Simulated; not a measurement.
C4HFS, SMILES `FC1=C=C=CS1`, 7 atoms. The species carries charge 0 and has multiplicity 1. All runs use 2 threads of an Arm Neoverse V1 on a shared host. Correlated methods freeze the cores.

How many basis functions does each run have, and how long does it take? RKS BHLYP-D4/def2-TZVPP energy; RKS PBE0-D4/def2-SVP energy; RHF-CCSD(T)/def2-SVP energy; RHF-CCSD(T)/def2-TZVPP energy; RKS B97M-V/def2-TZVPP energy; RKS PBE0-D4/def2-TZVP relaxation (8 steps); RHF-MP2/def2-QZVPP energy; RKS PBE-D4/def2-TZVPP energy and forces; RKS PBE0-D4/def2-QZVPP energy; RKS ωB97M-V/def2-QZVPP energy; direct RPA on PBE orbitals/def2-TZVPP energy; RKS ωB97M-V/def2-SVP energy. (Best estimate.)

Computed: Other jobs shared the machine, so times are rough.

```json
{"level": "RKS PBE0-D4/def2-SVP", "job": "energy", "functions": "93", "wall time": "1.6 s", "peak host memory (GiB)": "0.42"}
{"level": "RKS PBE-D4/def2-TZVPP", "job": "energy and forces", "functions": "211", "wall time": "3.6 s", "peak host memory (GiB)": "0.25"}
{"level": "RKS BHLYP-D4/def2-TZVPP", "job": "energy", "functions": "211", "wall time": "4.8 s", "peak host memory (GiB)": "0.49"}
{"level": "RKS ωB97M-V/def2-SVP", "job": "energy", "functions": "93", "wall time": "7.5 s", "peak host memory (GiB)": "0.42"}
{"level": "RHF-CCSD(T)/def2-SVP", "job": "energy", "functions": "93", "wall time": "7.5 s", "peak host memory (GiB)": "0.42"}
{"level": "direct RPA on PBE orbitals/def2-TZVPP", "job": "energy", "functions": "211", "wall time": "7.5 s", "peak host memory (GiB)": "0.49"}
{"level": "RKS PBE0-D4/def2-QZVPP", "job": "energy", "functions": "385", "wall time": "11 s", "peak host memory (GiB)": "1"}
{"level": "RKS B97M-V/def2-TZVPP", "job": "energy", "functions": "211", "wall time": "12 s", "peak host memory (GiB)": "0.31"}
{"level": "RKS ωB97M-V/def2-QZVPP", "job": "energy", "functions": "385", "wall time": "26 s", "peak host memory (GiB)": "1.2"}
{"level": "RHF-MP2/def2-QZVPP", "job": "energy", "functions": "385", "wall time": "38 s", "peak host memory (GiB)": "1.9"}
{"level": "RKS PBE0-D4/def2-TZVP", "job": "relaxation (8 steps)", "functions": "198", "wall time": "48 s", "peak host memory (GiB)": "0.48"}
{"level": "RHF-CCSD(T)/def2-TZVPP", "job": "energy", "functions": "211", "wall time": "2.6 min", "peak host memory (GiB)": "3.1"}
```
